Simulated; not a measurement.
A run for the program: R-r2SCAN/def2-TZVPPD on CH2O (SMILES C=O). Files ending in .json are basis or fitting sets from the Basis Set Exchange.

Input:
```yaml
crystal:
  periodic: [false, false, false]
  atoms:
    - {symbol: C, position_ang: [-0.13199153, 0.18892862, 3.48338115]}
    - {symbol: O, position_ang: [0.76032497, -0.52531378, 3.84807152]}
    - {symbol: H, position_ang: [0.02507181, 1.26036483, 3.25606427]}
    - {symbol: H, position_ang: [-1.16766871, -0.17898070, 3.35553922]}
basis:
  gaussian:
    orbitals: def2-TZVPPD.json
hamiltonian:
  xc: {name: r2SCAN}
scf: {lower_state_search: off}
```

The head of its log:

```
WARN dft: RAYON_NUM_THREADS=2 ignored (pool sized by the plan → 2); use --threads N
Functional definition: r2SCAN
these checks for a lower state are left out or cut short: stability, starts, cluster_reference, orbital_swaps, neighbouring_geometries, increment
integrals: 0.02 GiB planned
476 factors; their error is unknown
mean field: 0.25 GiB planned
mean field evaluation 1: about -3112.0138 eV, gradient 4.3e1 eV
mean field evaluation 2: about -3102.9750 eV, gradient 8.1e1 eV
```

Q: Give the final energy of this run.

A: -114.4871 hartree.
